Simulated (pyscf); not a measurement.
PySCF, gas phase, ωB97X-D3(BJ)/def2-SVP geometries. Correlated levels are frozen-core, on RHF or UHF. ΔMP2 is the change of the MP2 total energy from the triple- to the quadruple-zeta basis.

Question: PBE/def2-TZVP puts the barrier of As≡As (SMILES [As]#[As]) + H₂O (SMILES O) -> HO–As=AsH (SMILES O[As]=[AsH]) (addition across a multiple bond or ene-type step; singlet surface; H–O broken, As–O, As–H formed) at 93.4 kJ/mol and the reaction energy at -9.0 kJ/mol, from the separated reactants. What do r²SCAN/def2-TZVP, PBE0-D3(BJ)/def2-TZVP, CCSD(T)/def2-TZVPP + ΔMP2(QZVPP) give on the same structures?

Answer: r²SCAN: ΔE‡ = 105.9 kJ/mol, ΔE = -12.2 kJ/mol; PBE0-D3(BJ): ΔE‡ = 107.8 kJ/mol, ΔE = -9.1 kJ/mol; CCSD(T): ΔE‡ = 144.8 kJ/mol, ΔE = +24.2 kJ/mol. PBE's barrier lies under all of them, by 12.5 to 51.4 kJ/mol. Its reaction energy lies among theirs. Low barriers are usual for a GGA, whose delocalisation error favours stretched bonds. One saddle was located; it need not be the lowest between these sides. The CCSD(T) − MP2 part came from the unnamed code, without density fitting, on the same reference. The frozen core leaves the outer d or s,p core shells of the metals and heavy elements correlated in the MP2 and CC values, and def2-TZVPP describes them poorly, which can shift differences by a few kcal/mol. Elements up to Kr have no core potential and no relativistic terms here.
